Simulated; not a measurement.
Job for the program: R-SVWN5/def2-TZVPPD on C2H6O (SMILES COC). Files ending in .json are basis or fitting sets from the Basis Set Exchange.

Input:
```yaml
crystal:
  periodic: [false, false, false]
  atoms:
    - {symbol: C, position_ang: [-0.91884892, -0.80732252, 3.66728886]}
    - {symbol: O, position_ang: [-0.07916389, 0.15158716, 2.96169825]}
    - {symbol: C, position_ang: [1.22840797, 0.26529021, 3.59395508]}
    - {symbol: H, position_ang: [-0.98370649, -0.47437597, 4.69983166]}
    - {symbol: H, position_ang: [-0.46926567, -1.79613083, 3.59422944]}
    - {symbol: H, position_ang: [-1.88988333, -0.78751666, 3.19042376]}
    - {symbol: H, position_ang: [1.05763885, 0.54393433, 4.63048741]}
    - {symbol: H, position_ang: [1.76778016, 1.04083453, 3.06641236]}
    - {symbol: H, position_ang: [1.74549039, -0.68968425, 3.51736176]}
basis:
  gaussian:
    orbitals: def2-TZVPPD.json
hamiltonian:
  xc: {name: SVWN5}
scf: {lower_state_search: off}
```

Output:

```
WARN dft: RAYON_NUM_THREADS=6 ignored (pool sized by the plan → 6); use --threads N
Functional definition: SVWN5
these checks for a lower state are left out or cut short: stability, starts, cluster_reference, orbital_swaps, neighbouring_geometries, increment
integrals: 0.08 GiB planned
886 factors; their error is unknown
mean field: 0.92 GiB planned
mean field evaluation 1: about -4174.8931 eV, gradient 6.5e1 eV
mean field evaluation 2: about -4157.9584 eV, gradient 1.1e2 eV
mean field evaluation 4: about -4184.4346 eV, gradient 8.8e0 eV
mean field evaluation 8: about -4184.5665 eV, gradient 5.2e-2 eV
mean field evaluation 16: about -4184.5336 eV, gradient 2.9e-5 eV
mean field -4184.53364597 eV, -153.7787751106 hartree, gradient 4.5e-7 eV, S^2 0.000000; 0 other end points of the search recorded, 0 dependent functions left out
reference -4184.53368711 eV, -153.7787766225 hartree; 13, 13 occupied and 203, 203 virtual orbitals, 886 factors
Total energy: -4184.53368711 eV, -153.7787766225 hartree
Checks for a lower state left out: stability, starts, cluster_reference, orbital_swaps, neighbouring_geometries, increment
```

The calculation finished and met its thresholds.

Cost: roughly 1.8 core-seconds.
